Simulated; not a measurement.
The input, for the program:

```yaml
crystal:
  periodic: [false, false, false]
  atoms:
    - {symbol: F, position_ang: [0.000000, 0.000000, -1.510700]}
    - {symbol: B, position_ang: [0.000000, 0.000000, -0.230200]}
    - {symbol: Ge, position_ang: [0.000000, 0.000000, 1.740900]}
basis:
  gaussian: {orbitals: cc-pVDZ}
total_charge: 1
magnetization: {spin_polarized: true, initial_magnetization: 1}
hamiltonian: {xc: {name: PBE-QIDH}}
correlation: {electrons: outside_noble_gas}
```

```sh
$ dft run in.yaml --threads 1 --pin off --events-out ev --progress --plain --max-ram 2393MiB
```

Log:

```
589 factors; integrals over basis functions are off by at most 9.6e-4 eV
mean field evaluation 1: about -59868.0746 eV, gradient 4.3e1 eV
mean field evaluation 2: about -59868.0997 eV, gradient 4.3e1 eV
mean field evaluation 4: about -59875.5894 eV, gradient 3.9e0 eV
mean field evaluation 8: about -59875.6892 eV, gradient 1.2e-1 eV
mean field evaluation 16: about -59875.6897 eV, gradient 1.0e-4 eV
mean field evaluation 32: about -59875.6897 eV, gradient 2.0e-6 eV
mean field -59875.68973542 eV, -2200.3910125766 hartree, gradient 4.0e-6 eV, S^2 0.755451; 3 other end points of the search recorded, 0 dependent functions left out
16 core orbitals not correlated, not the lowest: weight in the atoms' cores, before any rotation towards them, 0.999 or more for the frozen orbitals, at most 0.002 for the correlated occupied ones
reference -59875.68974435 eV, -2200.3910129045 hartree; 7, 6 occupied and 32, 33 virtual orbitals, 589 factors
second order -9.21732156 eV of doubles, -0.00000000 eV of singles
Total energy: -59878.76218487 eV, -2200.5039230111 hartree
```

Ran on 1 thread of Arm Neoverse V1, shared host: 5.5 s wall, 0.21 GiB peak host memory.
